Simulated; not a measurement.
The input, for the program:

```yaml
crystal:
  periodic: [false, false, false]
  atoms:
    - {symbol: Si, position_ang: [0.000000, -0.096456, 0.516159]}
    - {symbol: N, position_ang: [0.000000, 0.103488, -1.122923]}
    - {symbol: H, position_ang: [0.000000, 1.249554, 1.222147]}
basis:
  gaussian: {orbitals: cc-pVTZ}
total_charge: 1
magnetization: {spin_polarized: false, initial_magnetization: 1}
correlation: {method: fic_mrcisd_q_relaxed, electrons: outside_noble_gas, active_space: {window: {electrons: 9, orbitals: 9}, shells: [{species: H, l: s, shell: 1}, {species: "N", l: s, shell: 2}, {species: "N", l: p, shell: 2}, {species: Si, l: s, shell: 3}, {species: Si, l: p, shell: 3}]}}
```

```sh
$ dft run in.yaml --threads 2 --pin off --events-out ev --progress --plain --max-ram 24576MiB --backend cuda --devices 0, --max-vram 18GiB
```

Log:

```
956 factors; integrals over basis functions are off by at most 2.4e-7 eV
mean field evaluation 1: about -9334.0615 eV, gradient 6.2e1 eV
mean field evaluation 2: about -9334.0702 eV, gradient 6.2e1 eV
mean field evaluation 4: about -9345.8836 eV, gradient 1.3e1 eV
mean field evaluation 8: about -9346.8614 eV, gradient 5.9e-1 eV
mean field evaluation 16: about -9346.8792 eV, gradient 1.4e-6 eV
mean field evaluation 32: about -9347.2590 eV, gradient 1.4e-6 eV
mean field evaluation 64: about -9347.0019 eV, gradient 2.2e-6 eV
mean field evaluation 96: about -9346.9983 eV, gradient 3.7e-1 eV
mean field evaluation 128: about -9341.7859 eV, gradient 8.8e0 eV
mean field evaluation 160: about -9346.8612 eV, gradient 6.1e-1 eV
mean field -9347.25896432 eV, -343.5054311391 hartree, gradient 1.3e-6 eV, S^2 0.750000; 12 other end points of the search recorded, 0 dependent functions left out
reference -9347.25896432 eV, -343.5054311391 hartree; 11, 10 occupied and 67, 68 virtual orbitals, 956 factors
state -9351.11962059 eV, -343.6473076400 hartree
contracted CI cycle   1: correlation 0.00000000 eV, 0.0000000000 hartree, residual 2.19e1 eV
contracted CI cycle   2: correlation -4.19671880 eV, -0.1542265714 hartree, residual 4.10e0 eV
contracted CI cycle   3: correlation -4.37528780 eV, -0.1607888609 hartree, residual 1.53e0 eV
contracted CI cycle   4: correlation -4.40102553 eV, -0.1617347050 hartree, residual 6.53e-1 eV
contracted CI cycle   5: correlation -4.40591566 eV, -0.1619144140 hartree, residual 3.71e-1 eV
contracted CI cycle   6: correlation -4.40770529 eV, -0.1619801816 hartree, residual 2.00e-1 eV
contracted CI cycle   7: correlation -4.40820667 eV, -0.1619986070 hartree, residual 1.24e-1 eV
contracted CI cycle   8: correlation -4.40840759 eV, -0.1620059909 hartree, residual 7.81e-2 eV
contracted CI cycle   9: correlation -4.40849441 eV, -0.1620091815 hartree, residual 5.08e-2 eV
contracted CI cycle  10: correlation -4.40853039 eV, -0.1620105037 hartree, residual 2.98e-2 eV
contracted CI cycle  11: correlation -4.40854151 eV, -0.1620109124 hartree, residual 1.82e-2 eV
contracted CI cycle  12: correlation -4.40854552 eV, -0.1620110595 hartree, residual 1.06e-2 eV
contracted CI cycle  13: correlation -4.40854696 eV, -0.1620111127 hartree, residual 5.58e-3 eV
contracted CI cycle  14: correlation -4.40854732 eV, -0.1620111258 hartree, residual 3.08e-3 eV
contracted CI cycle  15: correlation -4.40854743 eV, -0.1620111298 hartree, residual 1.64e-3 eV
contracted CI cycle  16: correlation -4.40854746 eV, -0.1620111311 hartree, residual 8.56e-4 eV
state -9351.11962059 eV, -343.6473076400 hartree; corrected -9355.79765108 eV, -343.8192220898 hartree
Total energy: -9355.79765108 eV, -343.8192220898 hartree
Checks for a lower state left out: starts, orbital_swaps
```

Natural occupations: 1.9846 1.9603 1.9026 1.8087 0.9996 0.1983 0.0993 0.0269 0.0197.

Ran on 2 threads of AMD EPYC 7R13 with a shared H100 80 GB, shared host: 19 s wall, 0.82 GiB peak host memory.
